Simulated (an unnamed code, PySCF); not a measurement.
Species: C$_{3}$H$_{8}$O$_{2}$Si, net charge 0, singlet state. SMILES: O(C=O)[SiH](C)C
Geometry from a B3LYP-D3(BJ)/def2-TZVP (unnamed code) optimisation:
```
Si
O 1 1.7117
C 2 1.3320 1 122.84
O 3 1.2022 2 125.40 1 0.00
H 3 1.0987 4 123.66 2 180.00
H 1 1.4790 2 101.29 3 -180.00
C 1 1.8607 6 110.82 2 116.63
H 7 1.0904 1 110.77 6 -178.32
H 7 1.0916 8 108.50 1 -122.23
H 7 1.0929 8 108.44 9 -116.83
C 1 1.8607 6 110.82 2 -116.63
H 11 1.0904 1 110.77 6 178.32
H 11 1.0916 12 108.50 1 122.23
H 11 1.0929 12 108.44 13 116.83
```
Charge 0, spin multiplicity 1.


Wanted: enthalpy of formation at 298 K (from the atomisation energy, B3LYP-D3(BJ)/def2-TZVP harmonic zero-point and thermal terms from PySCF, and the atoms' enthalpies of formation in the G2/97 table, which holds older values for B and Si; no spin-orbit terms, and no core term in the frozen-core levels), in kJ/mol. Correlated levels leave the core frozen unless marked. Open shells are spin-unrestricted. No spin-orbit coupling. Non-relativistic. The coupled-cluster limit lacks core correlation, which all-electron functionals hold. CBS marks a two-point X^-3 extrapolation of the correlation energy; Hartree-Fock from the larger set. The bracket is a focal-point correction in the basis named.

```csv
level,program,enthalpy of formation at 298 K (kJ/mol)
BLYP-D4/def2-TZVPD,unnamed code + dftd4,-550.3
BLYP/def2-TZVPD,unnamed code,-486.0
r2SCAN-D3(BJ)/def2-TZVPD,unnamed code + dftd3,-577.2
HSE06/def2-TZVPD,unnamed code,-538.9
CAM-B3LYP/def2-TZVPD,unnamed code,-555.1
wB97X/def2-TZVPD,unnamed code,-554.5
B2PLYP-D3(BJ)/def2-TZVPD,unnamed code + dftd3,-512.0
B2PLYP-D4/def2-TZVPD,unnamed code + dftd4,-508.2
MP2/aug-cc-pV(D+d)Z,unnamed code,-289.4
"MP2/CBS(cc-pV(T+d)Z,cc-pV(Q+d)Z)",unnamed code,-667.1
RI-MP2/aug-cc-pV(T+d)Z,unnamed code,-549.7
SCS-MP2/6-31G*,unnamed code,-87.9
SCS-MP2/cc-pV(Q+d)Z,unnamed code,-586.7
CCSD/aug-cc-pV(D+d)Z,unnamed code,-112.9
CCSD/aug-cc-pV(T+d)Z,unnamed code,-362.5
"CCSD/CBS(cc-pV(T+d)Z,cc-pV(Q+d)Z)",unnamed code,-469.0
CCSD(T)/aug-cc-pV(D+d)Z,unnamed code,-179.9
CCSD(T)/aug-cc-pV(T+d)Z,unnamed code,-449.2
"RI-MP2/CBS(aug-cc-pV(T+d)Z,aug-cc-pV(Q+d)Z)+[CCSD(T)-MP2]/aug-cc-pV(D+d)Z",unnamed code,-558.8
"RI-MP2/CBS(aug-cc-pV(T+d)Z,aug-cc-pV(Q+d)Z)+[CCSD(T)-MP2]/aug-cc-pV(T+d)Z",unnamed code,-567.1
"CCSD(T)/CBS(cc-pV(T+d)Z,cc-pV(Q+d)Z)",unnamed code,-563.0
```
